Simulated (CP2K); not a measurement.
# AlH2S2 (SMILES [SH][Al][SH]): AM1

Aim: the vertical ionisation energy of AlH2S2 at AM1, from 2 runs. 

The results are computed with CP2K 2026.2.

### 1 The molecule

AlH2S2 has 5 atoms, charge 0, and is taken as a doublet. SMILES: `[SH][Al][SH]`. Geometry: a GFN2-xTB relaxation, a rough one for these elements and not checked as a minimum. This is one conformer, not always the lowest.

Bond lengths: S1–Al2 2.229 Å, Al2–S3 2.229 Å, S1–H4 1.330 Å, S3–H5 1.332 Å. Angles: S1–Al2–S3 122.3°, Al2–S1–H4 93.9°, Al2–S3–H5 93.9°.

### 2 Energy and gradient at AM1

Contents of gas.inp:

```
&GLOBAL
  PROJECT_NAME gas
  RUN_TYPE ENERGY_FORCE
  PRINT_LEVEL MEDIUM
&END

&FORCE_EVAL
  METHOD QUICKSTEP
  &DFT
    CHARGE 0
    MULTIPLICITY 2
    SPIN_POLARIZED T
    ! Quickstep
    &QS
      METHOD AM1
      EPS_DEFAULT 1.0E-10
      &SE
        &COULOMB
          CUTOFF [angstrom] 50
          RC_RANGE [angstrom] 0
        &END
        &EXCHANGE
          CUTOFF [angstrom] 50
          RC_RANGE [angstrom] 0
        &END
      &END
    &END
    &POISSON
      PERIODIC NONE
      POISSON_SOLVER ANALYTIC
    &END
    &SCF
      SCF_GUESS ATOMIC
      EPS_SCF 1.0E-06
      MAX_SCF 100
      ADDED_MOS 4
      &DIAGONALIZATION
        ALGORITHM STANDARD
      &END
      &MIXING
        METHOD DIRECT_P_MIXING
        ALPHA 0.4
      &END
    &END
    &PRINT
      &MOMENTS
        PERIODIC F
        REFERENCE COM
        MAX_MOMENT 1
      &END
      &MO ON
        ENERGIES T
        OCCUPATION_NUMBERS T
        NDIGITS 6
        &EACH
          QS_SCF 0
        &END
        ADD_LAST NUMERIC
      &END
      &HIRSHFELD OFF
      &END
    &END
  &END
  &SUBSYS
    ! vacuum box
    &CELL
      ABC [angstrom] 11.7 10.5 9
      PERIODIC NONE
    &END
    &COORD
      UNIT bohr
      S     -3.6236065    -0.4932185    -0.6324157
      Al    -0.6168822     2.2845466     0.3592558
      S      3.4257900     1.1719515     0.7673233
      H     -2.4933046    -2.3974388     0.5545779
      H      3.3080034    -0.5658596    -1.0487413
    &END
    &TOPOLOGY
      &CENTER_COORDINATES
      &END
    &END
  &END
  ! extra output
  &PRINT
    &FORCES ON
    &END
  &END
&END
```

Launch:

```sh
$ OMP_NUM_THREADS=1 cp2k.psmp -i gas.inp -o gas.out
```

What it wrote:

```text
CP2K| version string:                                       CP2K version 2026.2
 CP2K| Input file name                                                   gas.inp

 GLOBAL| Basis set file name                                           BASIS_SET
 GLOBAL| Potential file name                                           POTENTIAL
 GLOBAL| Coordinate file name                                      __STD_INPUT__
 GLOBAL| Method name                                                        CP2K
 GLOBAL| Project name                                                        gas
 GLOBAL| Run type                                                   ENERGY_FORCE
 GLOBAL| FFT library                                                       FFTW3
 GLOBAL| Diagonalization library                                       ScaLAPACK
 GLOBAL| Global print level                                               MEDIUM
 GLOBAL| Total number of message passing processes                             1
 GLOBAL| Number of threads for this process                                    1
 GLOBAL| CPU model name                                                  UNKNOWN

 CELL| Volume [angstrom^3]:                                          1105.650000
 CELL| Vector a [angstrom]:      11.700     0.000     0.000   |a| =    11.700000
 CELL| Vector b [angstrom]:       0.000    10.500     0.000   |b| =    10.500000
 CELL| Vector c [angstrom]:       0.000     0.000     9.000   |c| =     9.000000
 CELL| Angle (b,c), alpha [degree]:                                    90.000000
 CELL| Angle (a,c), beta  [degree]:                                    90.000000
 CELL| Angle (a,b), gamma [degree]:                                    90.000000
 CELL| Numerically orthorhombic:                                             YES
 CELL| Periodicity                                                          NONE

 GENERATE|  Preliminary Number of Bonds generated:                             0
 GENERATE|  Achieved consistency in connectivity generation.

                                   2008 - 2015

 SEMIEMPIRICAL|                             Coulomb Integral cutoff/taper values
 SEMIEMPIRICAL| Cutoff [a.u.]                                             94.486
 SEMIEMPIRICAL| Taper  [a.u.]                                             94.486
 SEMIEMPIRICAL| Range  [a.u.]                                              0.000

 SEMIEMPIRICAL|                            Exchange Integral cutoff/taper values
 SEMIEMPIRICAL| Cutoff [a.u.]                                             94.486
 SEMIEMPIRICAL| Taper  [a.u.]                                             94.486
 SEMIEMPIRICAL| Range  [a.u.]                                              0.000

 ATOMIC KIND INFORMATION

  1. Atomic kind: S                                     Number of atoms:       2

     Orbital Basis Set                                             Sulfur_STO-6G

       Number of orbital shell sets:                                           2
       Number of orbital shells:                                               2
       Number of primitive Cartesian functions:                               12
       Number of Cartesian basis functions:                                    4
       Number of spherical basis functions:                                    4
       Norm type:                                                              2

     AE Potential information for                                         Sulfur
       Gaussian exponent of the core charge distribution:               1.922338
       Electronic configuration (s p d ...):                       2   4   0   0

  2. Atomic kind: Al                                    Number of atoms:       1

     Orbital Basis Set                                          Aluminium_STO-6G

       Number of orbital shell sets:                                           2
       Number of orbital shells:                                               2
       Number of primitive Cartesian functions:                               12
       Number of Cartesian basis functions:                                    4
       Number of spherical basis functions:                                    4
       Norm type:                                                              2

     AE Potential information for                                      Aluminium
       Gaussian exponent of the core charge distribution:               1.436369
       Electronic configuration (s p d ...):                       2   1   0   0

  3. Atomic kind: H                                     Number of atoms:       2

     Orbital Basis Set                                           Hydrogen_STO-6G

       Number of orbital shell sets:                                           1
       Number of orbital shells:                                               1
       Number of primitive Cartesian functions:                                6
       Number of Cartesian basis functions:                                    1
       Number of spherical basis functions:                                    1
       Norm type:                                                              2

     AE Potential information for                                       Hydrogen
       Gaussian exponent of the core charge distribution:              12.500000
       Electronic configuration (s p d ...):                       1   0   0   0

 MOLECULE KIND INFORMATION

 All atoms are their own molecule, skipping detailed information

 TOTAL NUMBERS AND MAXIMUM NUMBERS

  Total number of            - Atomic kinds:                                   3
                             - Atoms:                                          5
                             - Shell sets:                                     8
                             - Shells:                                         8
                             - Primitive Cartesian functions:                 48
                             - Cartesian basis functions:                     14
                             - Spherical basis functions:                     14

  Maximum angular momentum of the orbital basis functions:                     1

 MODULE QUICKSTEP: ATOMIC COORDINATES IN ANGSTROM

   Atom Kind Element         X             Y             Z       Z(eff)     Mass
      1    1 S    16      3.984810      5.018870      4.239800   6.0000  32.0650
      2    2 Al   13      5.575900      6.488800      4.764570   3.0000  26.9815
      3    1 S    16      7.715190      5.900040      4.980510   6.0000  32.0650
      4    3 H     1      4.582940      4.011200      4.867930   1.0000   1.0079
      5    3 H     1      7.652860      4.980430      4.019490   1.0000   1.0079

 SCF PARAMETERS         Density guess:                                    ATOMIC
                        --------------------------------------------------------
                        max_scf:                                             100
                        max_scf_history:                                       0
                        max_diis:                                              4
                        --------------------------------------------------------
                        eps_scf:                                        1.00E-06
                        eps_scf_history:                                0.00E+00
                        eps_diis:                                       1.00E-01
                        eps_eigval:                                     1.00E-05
                        --------------------------------------------------------
                        level_shift [a.u.]:                             0.000000
                        added MOs                                         4    4
                        --------------------------------------------------------
                        Mixing method:                           DIRECT_P_MIXING
                        --------------------------------------------------------
                        No outer SCF

 PW_GRID| Information for grid number                                          1
 PW_GRID| Cutoff [a.u.]                                                      1.0
 PW_GRID| spherical cutoff:                                                   NO
 PW_GRID|   Bounds   1             -4       4                Points:           9
 PW_GRID|   Bounds   2             -4       4                Points:           9
 PW_GRID|   Bounds   3             -4       3                Points:           8
 PW_GRID| Volume element (a.u.^3)   11.51         Volume (a.u.^3)      7461.2961
 PW_GRID| Grid span                                                    FULLSPACE

 POISSON| Solver                                                        ANALYTIC
 POISSON| Periodicity                                                       NONE

 Extrapolation method: initial_guess

 Spin 1

 Number of electrons:                                                          9
 Number of occupied orbitals:                                                  9
 Number of molecular orbitals:                                                13

 Spin 2

 Number of electrons:                                                          8
 Number of occupied orbitals:                                                  8
 Number of molecular orbitals:                                                12

 Number of orbital functions:                                                 14
 Number of independent orbital functions:                                     14

 SCF WAVEFUNCTION OPTIMIZATION

  Step     Update method      Time    Convergence         Total energy    Change
  ------------------------------------------------------------------------------
     1 P_Mix/Diag. 0.40E+00    0.0     0.58858690       -14.9952142830 -1.50E+01
     2 P_Mix/Diag. 0.40E+00    0.0     0.35497341       -15.6651310269 -6.70E-01
     3 P_Mix/Diag. 0.40E+00    0.0     0.20933018       -16.1700647311 -5.05E-01
     4 P_Mix/Diag. 0.40E+00    0.0     0.12126933       -16.5135587384 -3.43E-01
     5 P_Mix/Diag. 0.40E+00    0.0     0.06839274       -16.7360917035 -2.23E-01
     6 DIIS/Diag.  0.43E-02    0.0     0.14876206       -16.8766350178 -1.41E-01
     7 P_Mix/Diag. 0.40E+00    0.0     0.00645026       -17.1062037823 -2.30E-01
     8 DIIS/Diag.  0.58E-03    0.0     0.00524224       -17.1062537875 -5.00E-05
     9 DIIS/Diag.  0.13E-02    0.0     0.00249296       -17.1063849734 -1.31E-04
    10 DIIS/Diag.  0.16E-02    0.0     0.00145685       -17.1063459942  3.90E-05
    11 DIIS/Diag.  0.14E-02    0.0     0.00040748       -17.1063678467 -2.19E-05
    12 DIIS/Diag.  0.14E-02    0.0     0.01036240       -17.1063639143  3.93E-06
    13 DIIS/Diag.  0.19E-03    0.0     0.00272952       -17.1064555528 -9.16E-05
    14 DIIS/Diag.  0.10E-03    0.0     0.00157601       -17.1064585635 -3.01E-06
    15 DIIS/Diag.  0.34E-04    0.0     0.00011952       -17.1064592525 -6.89E-07
    16 DIIS/Diag.  0.16E-04    0.0     0.00019526       -17.1064592909 -3.84E-08
    17 DIIS/Diag.  0.51E-05    0.0     0.00004956       -17.1064593018 -1.08E-08
    18 DIIS/Diag.  0.21E-05    0.0     0.00002311       -17.1064593030 -1.22E-09
    19 DIIS/Diag.  0.61E-06    0.0     0.00000500       -17.1064593034 -4.53E-10
    20 DIIS/Diag.  0.41E-06    0.0     0.00000154       -17.1064593035 -5.02E-11
    21 DIIS/Diag.  0.29E-06    0.0     0.00000204       -17.1064593035 -7.92E-12
    22 DIIS/Diag.  0.13E-06    0.0     0.00000052       -17.1064593035 -8.69E-12

  *** SCF run converged in    22 steps ***

  Core-core repulsion energy [eV]:                            504.49644879791271
  Core Hamiltonian energy [eV]:                              -743.45103461326221
  Two-electron integral energy [eV]:                         -453.07168943832875
  Electronic energy [eV]:                                    -969.98687933242661

  Total energy [eV]:                                         -465.49043053451391

  Atomic reference energy [eV]:                               466.40253271975484
  Heat of formation [kcal/mol]:                                21.03357773681494

 MO| ALPHA EIGENVALUES AND OCCUPATION NUMBERS
 MO|
 MO|  Index      Eigenvalue [a.u.]        Eigenvalue [eV]             Occupation
 MO|      1              -0.722904             -19.671224               1.000000
 MO|      2              -0.692902             -18.854813               1.000000
 MO|      3              -0.550864             -14.989781               1.000000
 MO|      4              -0.525541             -14.300700               1.000000
 MO|      5              -0.481593             -13.104805               1.000000
 MO|      6              -0.426523             -11.606281               1.000000
 MO|      7              -0.378299             -10.294042               1.000000
 MO|      8              -0.370591             -10.084299               1.000000
 MO|      9              -0.321305              -8.743143               1.000000
 MO|     10              -0.059065              -1.607240               0.000000
 MO|     11              -0.039212              -1.067021               0.000000
 MO|     12              -0.036479              -0.992641               0.000000
 MO|     13               0.035948               0.978186               0.000000
 MO| Sum:                                                               9.000000
 MO| E(Fermi):           -0.321305 a.u.         -8.743143 eV
 MO| Band gap:            0.262240 a.u.          7.135902 eV

 MO| BETA EIGENVALUES AND OCCUPATION NUMBERS
 MO|
 MO|  Index      Eigenvalue [a.u.]        Eigenvalue [eV]             Occupation
 MO|      1              -0.713053             -19.403148               1.000000
 MO|      2              -0.683216             -18.591247               1.000000
 MO|      3              -0.529834             -14.417503               1.000000
 MO|      4              -0.515006             -14.014026               1.000000
 MO|      5              -0.468388             -12.745477               1.000000
 MO|      6              -0.409245             -11.136109               1.000000
 MO|      7              -0.372093             -10.125153               1.000000
 MO|      8              -0.357987              -9.741333               1.000000
 MO|      9              -0.076839              -2.090886               0.000000
 MO|     10              -0.046720              -1.271308               0.000000
 MO|     11              -0.028466              -0.774605               0.000000
 MO|     12              -0.006392              -0.173943               0.000000
 MO| Sum:                                                               8.000000
 MO| E(Fermi):           -0.357987 a.u.         -9.741333 eV
 MO| Band gap:            0.281149 a.u.          7.650447 eV

 POPULATION ANALYSIS

 # Atom  Element  Kind  Atomic population (alpha,beta)   Net charge  Spin moment
      1     S        1           3.190317     3.017796    -0.208113     0.172520
      3     S        1           3.191969     3.018448    -0.210417     0.173521
      2     Al       2           1.691102     1.029406     0.279492     0.661697
      4     H        3           0.463698     0.467320     0.068982    -0.003622
      5     H        3           0.462913     0.467030     0.070057    -0.004117
 # Total charge and spin         9.000000     8.000000     0.000000

 SE_DIPOLE| Dipole type                                             non-periodic
 SE_DIPOLE| Moment [a.u.]          -0.09965222       0.35835496       0.07273334
 SE_DIPOLE| Moment [Debye]         -0.25329065       0.91084736       0.18486968
 SE_DIPOLE| Derivative [a.u.]       0.00000000       0.00000000       0.00000000

 ENERGY| Total FORCE_EVAL ( QS ) energy [hartree]            -17.106459303516544

 FORCES| Atomic forces [hartree/bohr]
 FORCES|   Atom     x               y               z               |f|
 FORCES|      1 -1.81642363E-02 -1.33532241E-02 -4.23492514E-03   2.29386718E-02
 FORCES|      2 -4.51476985E-03  1.63512850E-02  2.45596515E-03   1.71399951E-02
 FORCES|      3  2.28396439E-02 -3.73201255E-03  1.28823984E-03   2.31783695E-02
 FORCES|      4 -6.08881364E-04  2.28405884E-04 -1.15764799E-03   1.32780068E-03
 FORCES|      5  4.48243576E-04  5.05545745E-04  1.64836814E-03   1.78146466E-03
 FORCES| Sum    -1.24900090E-16 -8.32667268E-17  6.93889390E-17
 FORCES| Total atomic force                                       1.65372928E-16

 MEMORY| Estimated peak process memory [MiB]                                 138

 -------------------------------------------------------------------------------
 ----                             MULTIGRID INFO                            ----
 -------------------------------------------------------------------------------
 total grid count     :           930              cutoff [a.u.]            1.00

 -------------------------------------------------------------------------------
 -                                                                             -
 -                                T I M I N G                                  -
 -                                                                             -
 -------------------------------------------------------------------------------
 SUBROUTINE                       CALLS  ASD         SELF TIME        TOTAL TIME
                                MAXIMUM       AVERAGE  MAXIMUM  AVERAGE  MAXIMUM
 CP2K                                 1  1.0    0.002    0.002    0.043    0.043
 qs_forces                            1  2.0    0.000    0.000    0.038    0.038
 qs_energies                          1  3.0    0.000    0.000    0.037    0.037
 scf_env_do_scf                       1  4.0    0.000    0.000    0.036    0.036
 scf_env_do_scf_inner_loop           22  5.0    0.001    0.001    0.035    0.035
 qs_scf_new_mos                      22  6.0    0.000    0.000    0.026    0.026
 calculate_dm_sparse                 44  7.0    0.000    0.000    0.018    0.018
 cp_dbcsr_plus_fm_fm_t               44  8.0    0.000    0.000    0.017    0.017
 dbcsr_multiply_generic              44  9.0    0.001    0.001    0.013    0.013
 make_m2s                            88 10.0    0.000    0.000    0.007    0.007
 rebuild_ks_matrix                   23  6.9    0.000    0.000    0.007    0.007
 build_se_fock_matrix                23  7.9    0.000    0.000    0.007    0.007
 qs_ks_update_qs_env                 22  6.0    0.000    0.000    0.007    0.007
 build_fock_matrix_coulomb           23  8.9    0.001    0.001    0.006    0.006
 dbcsr_finalize                     799 11.1    0.001    0.001    0.005    0.005
 -------------------------------------------------------------------------------

 -------------------------------------------------------------------------------
```

It took 0.24 s on 1 thread of Arm Neoverse V2, shared host.

[end of part 1 of 2]
